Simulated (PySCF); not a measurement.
C₂H₂F₂OS.
Numbering: `[F:1][CH:2]([F:3])[O:4][CH:5]=[S:6]` (hydrogens: H7 on C2; H8 on C5)

Geometry (PBE0-D3(BJ)/def2-SVP, Å), atoms numbered from 1 in this order:
```
atom  x, y, z in Å
F1    -1.9991   -0.8476   -0.2406
C2    -1.0218    0.0036    0.0404
F3    -1.3191    1.1901   -0.4832
O4     0.1149   -0.5017   -0.5853
C5     1.3265   -0.1417   -0.1560
S6     1.7056    0.8761    1.0408
H7    -0.8711    0.0992    1.1274
H8     2.0750   -0.6693   -0.7652
```

Theory: PBE0-D3(BJ)/def2-SVP geometry optimisation, gas phase (PySCF 2.14.0).

Take the most abundant isotopes and a rigid rotor. The values belong to one conformer with, in the numbering `[F:1][CH:2]([F:3])[O:4][CH:5]=[S:6]`, F1–C2–O4–C5 -158°, C2–O4–C5–S6 -1°.

Question: Give the principal moments of inertia and the rotational constants in MHz.

Answer: Ia = 75.59, Ib = 297.47, Ic = 332.10 u·Å²; 505379 MHz·u·Å²/I gives A = 6686, B = 1699, C = 1522 MHz.

Question: Classify the top.

Answer: A near-prolate asymmetric top. Ray's parameter κ = (2B − A − C)/(A − C) = -0.931; −1 is the prolate and +1 the oblate limit.

Question: Is it planar, by Δ = Ic − Ia − Ib?

Answer: Not planar: Δ = Ic − Ia − Ib = -40.97 u·Å². For a rigid frame Δ = −2 Σ m c², so Σ m c² = 20.48 u·Å² lies off the ab plane: 2.54 from hydrogen and 17.95 from heavier atoms. The atom farthest from that plane is 1.21 Å away.

Question: Which lines would a microwave search look for?

Answer: The dipole components are |μa| = 0.24 D, |μb| = 0.99 D, |μc| = 0.28 D. Intensities carry the squares of the components, which stand as 0.06 : 1.00 : 0.08 (a : b : c). Some lines, for components of 0.1 D or more:

```tsv
type	branch	J(Ka,Kc)	MHz	lower level (cm⁻¹)
a	Q	4(1,3) ← 4(1,4)	1771	1.214
a	Q	5(1,4) ← 5(1,5)	2655	1.735
a	R	2(1,1) ← 1(1,0)	6619	0.280
a	R	3(1,2) ← 2(1,1)	9925	0.500
a	R	4(0,4) ← 3(0,3)	12837	0.644
c	Q	3(2,2) ← 3(1,2)	14698	0.832
a	R	5(1,5) ← 4(1,4)	15641	1.214
a	R	5(4,1) ← 4(4,0)	16114	3.783
b	Q	4(2,3) ← 4(1,4)	16120	1.214
c	R	4(1,3) ← 3(0,3)	18855	0.644
b	R	2(2,1) ← 1(1,0)	21579	0.280
c	R	3(2,2) ← 2(1,2)	25154	0.483
c	Q	5(3,3) ← 5(2,3)	25257	2.294
c	Q	4(3,2) ← 4(2,2)	25323	1.754
b	R	4(2,2) ← 3(1,3)	28709	0.796
b	R	3(3,1) ← 2(2,0)	35037	1.000
b	R	3(3,0) ← 2(2,1)	35042	0.999
b	Q	5(4,2) ← 5(3,3)	35515	3.136
b	Q	4(4,1) ← 4(3,2)	35519	2.598
b	R	4(3,2) ← 3(2,1)	38248	1.323
c	R	4(3,2) ← 3(2,2)	38272	1.322
b	R	5(4,2) ← 4(3,1)	51633	2.598
b	R	5(4,1) ← 4(3,2)	51633	2.598
b	R	5(5,1) ← 4(4,0)	61783	3.783
```

Not checked by PBE0-D3(BJ)/def2-SVP frequencies. Zero-point vibration and centrifugal distortion are left out.

The run took 29 s wall on Arm Neoverse V2, one thread, on a shared host. That covers the optimisation of the geometry.
